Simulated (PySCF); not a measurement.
Spin-rotation constants: `InChI=1S/C4H3NS/c5-3-1-2-4-6/h6H,4H2/p-1`, charge -1

Molfile (atoms numbered from 1):
```
C4H2NS
     RDKit          3D

  8  7  0  0  0  0  0  0  0  0999 V2000
    3.4430    1.1670    0.0809 N   0  0  0  0  0  0  0  0  0  0  0  0
    2.3494    0.7914    0.1765 C   0  0  0  0  0  0  0  0  0  0  0  0
    1.0991    0.3109    0.3071 C   0  0  0  0  0  0  0  0  0  0  0  0
   -0.0055   -0.1853    0.4515 C   0  0  0  0  0  0  0  0  0  0  0  0
   -1.3653   -0.6024    0.5510 C   0  0  0  0  0  0  0  0  0  0  0  0
   -2.3058    0.8283   -0.0807 S   0  0  0  0  0  0  0  0  0  0  0  0
   -1.5603   -1.4880   -0.0671 H   0  0  0  0  0  0  0  0  0  0  0  0
   -1.6456   -0.8124    1.5910 H   0  0  0  0  0  0  0  0  0  0  0  0
  1  2  3  0
  2  3  1  0
  3  4  3  0
  4  5  1  0
  5  6  1  0
  5  7  1  0
  5  8  1  0
M  CHG  1   6  -1
M  END
```

Computed with GIAO PBE/aug-pcSseg-1 magnetisability, rotational g tensor and spin-rotation constants, non-relativistic, gas phase in PySCF. Geometry: GFN2-xTB.

For an ion the centre-of-mass motion in the field is neglected. The highest occupied orbital is unbound at this level, so the values depend on the basis.

Task: Give the nuclear spin-rotation constants along the inertial axes (H = +C I·J) beside the isotropic shieldings.

Result: Rotational constants 12.4501, 1.1251, 1.0388 GHz. A star marks the isotopologue with that one atom substituted, in its own axes.
| atom | isotope | Caa (kHz) | Cbb (kHz) | Ccc (kHz) | mean (kHz) | σ (ppm) |
| --- | --- | --- | --- | --- | --- | --- |
| N1 | 14N | 0.918 | 0.232 | 0.206 | 0.452 | -32.9 |
| H7 | 1H | -0.801 | -0.061 | 0.024 | -0.279 | 27.0 |
| H8 | 1H | -0.802 | -0.061 | 0.024 | -0.280 | 27.0 |
| C2 | 13C* | 0.891 | 0.466 | 0.450 | 0.602 | 61.4 |
| C3 | 13C* | 2.109 | 0.331 | 0.240 | 0.893 | 112.6 |
| C4 | 13C* | 1.145 | 0.381 | 0.442 | 0.656 | 77.3 |
| C5 | 13C* | 1.901 | 0.181 | 0.184 | 0.755 | 155.7 |
| S6 | 33S* | 2.815 | 0.338 | 0.403 | 1.185 | 396.7 |

For the geometry as given, no vibrational averaging.

Task: How do the rotational constants and the g tensor change when H7, H8 are replaced by deuterium?

Result: Constants 10.7324, 1.1071, 1.0166 GHz; g -0.1079, -0.0317, -0.0338, against -0.1227, -0.0323, -0.0344 before.

Time and hardware: the PySCF run behind this (8 atoms in its input) took 16 s (wall time) on one thread of AMD EPYC 9R45, with a peak memory of 0.49 GiB. The host was shared, so the time is rough.
